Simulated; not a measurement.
# B2+ (doublet): inputs that go wrong at distance B1–B2 = 2.350 Å

1 input is run for B2+ (doublet) as typed; the log has to tell whether the result can be used and what must change.

Method: the settings change from run to run; program: unnamed code, Gaussian basis.

16 further runs of the same task are left out: 13 that didn't finish, 3 set aside as unsound or not needed. Runs told in other sessions of the task aren't counted.

### 1 The geometry

The geometry derives from a PBE0/def2-TZVP stationary point (not a proven minimum). One bond is set to the value named and the two fragments are kept rigid.

2 atoms, charge 1, spin multiplicity 2.

Atoms are counted from 1 here; the program's logs count them from 0.

No contacts short enough for the rule that draws bonds.

As a file:

```
atom   x (Å)   y (Å)   z (Å)
  B1  0.0000  0.0000  0.0000
  B2  0.0000  0.0000  2.3500
```

### 2 Attempt 1

in.yaml reads:

```yaml
crystal:
  periodic: [false, false, false]
  atoms:
    - {symbol: B, position_ang: [0.000000, 0.000000, 0.000000]}
    - {symbol: B, position_ang: [0.000000, 0.000000, 2.350000]}
basis:
  gaussian: {orbitals: STO-3G, fitting: {mean_field: def2-universal-jkfit}}
total_charge: 1
magnetization: {spin_polarized: false, initial_magnetization: 2}
correlation: {method: ccsdt_q_b, electrons: outside_noble_gas}
```

Started as:

```bash
$ dft run in.yaml --threads 1 --pin off --events-out ev --progress --plain --max-ram 2393MiB
```

Log:

```text
Error: a molecule whose nuclei and cores have a total charge of 10 cannot have a net charge of 1 together with 2 unpaired electrons
```

It took 0.03 s on 1 thread of Arm Neoverse V1, shared host.

**Diagnosis.** The run was refused. The number of unpaired electrons doesn't fit the electron count. Fix: make charge and initial_magnetization agree.

### 3 Summary

```
attempt                      level    ended                                                            cause    time
      1  CCSDT(Q)/B on ROHF/STO-3G  refused  the number of unpaired electrons doesn't fit the electron count  0.03 s
```

1 refused.
